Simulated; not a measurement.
Molecule: C$_{2}$H$_{6}$BO$_{2}$, net charge 0, doublet state. It need not be the lowest isomer of its formula. 
Coordinates optimised at B3LYP-D3(BJ)/def2-TZVP:
```xyz
11

B      0.1831     0.7083     0.3155
O      0.7904    -0.4227    -0.1007
C      2.2011    -0.6193    -0.0461
O     -1.1412     0.9059     0.2697
C     -2.0333    -0.1011    -0.2404
H      2.7045     0.2543     0.3700
H      2.5670    -0.8051    -1.0561
H      2.4082    -1.4908     0.5753
H     -1.7972    -0.3281    -1.2805
H     -1.9559    -1.0139     0.3513
H     -3.0419     0.2994    -0.1702
```
Charge 0, spin multiplicity 2.


Property: enthalpy of formation at 298 K (from the atomisation energy, B3LYP-D3(BJ)/def2-TZVP harmonic zero-point and thermal terms from the program, and the atoms' enthalpies of formation in the G2/97 table, which holds older values for B and Si; no spin-orbit terms, and no core term in the frozen-core levels), in kcal/mol. Correlated levels leave the core frozen unless marked. UHF or UKS for open shells. Spin-orbit coupling is left out. Non-relativistic. The coupled-cluster limit lacks core correlation, which all-electron functionals hold. CBS(X,Y): correlation extrapolated as X^-3; Hartree-Fock from the larger set. [CCSD(T)-MP2]/basis is that difference in the basis named.

| level | program | enthalpy of formation at 298 K (kcal/mol) | minus last row |
|---|---|---|---|
| HF/cc-pVTZ | unnamed code | 190.1 | 271.8 |
| revPBE-D4/def2-TZVPD | unnamed code + dftd4 | -81.3 | 0.4 |
| r2SCAN/def2-TZVPD | unnamed code | -90.2 | -8.5 |
| B97M-V/def2-TZVPD | unnamed code | -82.3 | -0.6 |
| PBE0/STO-3G | unnamed code | -249.4 | -167.7 |
| CAM-B3LYP-D3(BJ)/def2-TZVPD | unnamed code + dftd3 | -91.2 | -9.5 |
| RI-MP2/CBS(cc-pVTZ,cc-pVQZ)+[CCSD(T)-MP2]/cc-pVTZ | unnamed code | -81.7 | 0.0 |
